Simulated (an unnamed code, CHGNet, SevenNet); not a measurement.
## 1T (CdI2-type) TaS2 (undistorted form, which takes a superstructure on cooling): lattice constant a by level of theory

No measured value is used here.

```json
[
 {"level (code)": "CHGNet 0.3.0", "value (Å)": "3.382"},
 {"level (code)": "SevenNet-0", "value (Å)": "3.374"},
 {"level (code)": "SevenNet-l3i5", "value (Å)": "3.376"},
 {"level (code)": "LDA (unnamed code)", "value (Å)": "3.293"},
 {"level (code)": "PBE (unnamed code)", "value (Å)": "3.378"},
 {"level (code)": "PBEsol (unnamed code)", "value (Å)": "3.320"},
 {"level (code)": "PBE-D3(BJ) (unnamed code)", "value (Å)": "3.329"}
]
```

Density-functional levels without +SOC have no spin–orbit coupling. CHGNet 0.3.0, SevenNet-0, SevenNet-l3i5: the potentials learnt from PBE data without a dispersion term, and like PBE they give a long c axis. LDA: LDA has no dispersion term either, though it tends to give short spacings of layers, chains or molecules. PBE: for a layered or molecular solid the relaxed cell lies over 5 % above the published volume, where the minimum can be shallow. PBE, PBEsol: the cell comes from a level without a dispersion term, which matters for the spacing of layers, chains or molecules. The unnamed code's density-functional and Hartree–Fock values are scalar-relativistic unless marked +SOC, with PAW data made under PBE.

Machine-learned potentials (CHGNet 0.3.0, SevenNet-0, SevenNet-l3i5) are trained on DFT data: a solid inside that data is no test of them.

The unnamed code is a quantum-chemistry and plane-wave program.
